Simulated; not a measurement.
# HS (charge -1): active-space calculation, by script

Wanted for HS (charge -1): an active-space calculation.

Computed with the Python package of the program. Level of theory: CASSCF/cc-pVDZ.

## (1) Starting point

Bond lengths: S1–H2 1.337 Å.

The script holds or builds the structure itself.

## (2) The code

Contents of cas_hs.py:

```python
"""Static correlation in HS(-): natural occupations of an active space."""

import dft as az

GEOMETRY = """
S     0.57066   -0.18654    0.29345
H    -0.57066    0.18654   -0.29345
"""

hs = az.Crystal.molecule()
for line in GEOMETRY.strip().splitlines():
    symbol, *xyz = line.split()
    hs = hs.atom(symbol, [float(v) for v in xyz])

job = (
    hs.calculation()
    .basis(gaussian="cc-pVDZ")
    .charge(-1)
    .correlation(active_electrons=6, active_orbitals=6)
)
for method in [None]:
    rep = (job if method is None else job.correlation(method)).run().report
    space = rep["configurations"]
    state = space["states"][0]
    print(method or "casscf", f"total {rep['free_energy_ev'] / 27.211386246:.6f} Ha, active-space state {state['energy']['hartree']:.6f} Ha, mean field {rep['reference_energy_ev'] / 27.211386246:.6f} Ha")
    print("  determinants", state["n_determinants"], " natural occupations", [round(n, 3) for n in space["natural_occupations"]])
print("effectively unpaired electrons, sum of min(n, 2 - n):", round(sum(min(n, 2 - n) for n in space["natural_occupations"]), 3))
```

## (3) The calls as engine input

The package turns the script's settings into the engine's input:

```yaml
crystal:
  periodic: [false, false, false]
  atoms:
    - { symbol: S, position_ang: [0.57066, -0.18654, 0.29345] }
    - { symbol: H, position_ang: [-0.57066, 0.18654, -0.29345] }
basis:
  gaussian:
    orbitals: cc-pVDZ
total_charge: -1.0
correlation:
  active_space:
    window:
      electrons: 6
      orbitals: 6
```

## (4) Running it

Started as:

```console
$ python cas_hs.py
```

What it wrote:

```text
casscf total -398.150790 Ha, active-space state -398.150790 Ha, mean field -398.107499 Ha
  determinants 400  natural occupations [1.989, 1.989, 1.973, 0.026, 0.012, 0.012]
effectively unpaired electrons, sum of min(n, 2 - n): 0.1
```

Run time: 1 s. Hardware: 1 thread of Arm Neoverse V1, shared host; peak memory 0.13 GiB.

## (5) The run's own record

From the engine's report, whether the script printed it or not:

| item | value |
| --- | --- |
| SCF cycles in all | 12 |
| orbitals | 23 |
| total energy (eV) | -10834.23492 |

## (6) What came out

| quantity | value |
| --- | --- |
| total energy | -10834.2349 eV |
| natural occupations | 1.989, 1.989, 1.973, 0.026, 0.012, 0.012 |

**Reading.** The natural occupations stay near whole numbers, so one determinant describes the state well. What to keep in mind:
- The geometry is a force-field or estimated start, not a minimum of this method, and the basis set is short of its limit. The active space starts as a window about the frontier orbitals and is then optimised, not chosen by chemistry.
- Anions want diffuse functions, which this basis lacks.
